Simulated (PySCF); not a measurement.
Theory: core-valence-separated Tamm–Dancoff BHandHLYP/aug-pcX-1 (pcseg-1 on H) in PySCF, non-relativistic, gas phase, PBE0-D3(BJ)/def2-SVP geometry. The energies are unshifted.

Main lines of an unknown, eV (oscillator strength): C K: 285.3 (0.009), 285.4 (0.019), 285.5 (0.015), 285.8 (0.022), 285.9 (0.024); N K: 399.2 (0.013), 400.0 (0.031), 401.3 (0.005), 401.7 (0.005), 401.7 (0.009). Listed: the first five lines at most of each edge with a tenth or more of its strongest line's intensity; roots within 0.03 eV on the same or equivalent atoms are summed. Only the lowest roots were sought, and the top ones are left out.

Question: Which candidate gives them?
A. `N(CC)(C)C`
B. `CCCCN`
C. `CCNCC`

Answer: B. 

- `CCCCN`: C K: 285.3 (0.009), 285.4 (0.019), 285.5 (0.015), 285.8 (0.022), 285.9 (0.024); N K: 399.2 (0.013), 400.0 (0.031), 401.3 (0.005), 401.7 (0.005), 401.7 (0.009). First C line listed at 285.3 eV, hole on the methyl carbon; first N line listed at 399.2 eV, hole on the primary amine nitrogen.
- `CCN(C)C`: C K: 285.3 (0.009), 285.9 (0.025), 286.0 (0.013), 286.1 (0.012), 286.1 (0.025); N K: 400.7 (0.005), 401.1 (0.007), 401.2 (0.004), 401.6 (0.004), 401.8 (0.008). First C line listed at 285.3 eV, hole on the methyl carbon; first N line listed at 400.7 eV, hole on the tertiary amine nitrogen.
- `CCNCC`: C K: 285.3 (0.019), 285.9 (0.054), 286.1 (0.044), 286.2 (0.043), 286.6 (0.010); N K: 399.5 (0.022), 401.0 (0.003), 401.6 (0.004), 401.8 (0.005), 401.9 (0.009). First C line listed at 285.3 eV, hole on the methyl carbon; first N line listed at 399.5 eV, hole on the secondary amine nitrogen.

One conformer each; other structures than these candidates weren't tested.

The values belong to the conformer `[CH3:1][CH2:2][CH2:3][CH2:4][NH2:5]`: C1–C2–C3–C4 180°, C2–C3–C4–N5 62°, H–N5–C4–C3 -62°, H–N5–C4–C3 56°.

Timing: 3 timed runs behind this (inputs of 16 atoms) took 14 to 49 s of wall time each, on one thread of Arm Neoverse V2 (where recorded). Some hosts were shared, so the times are rough.
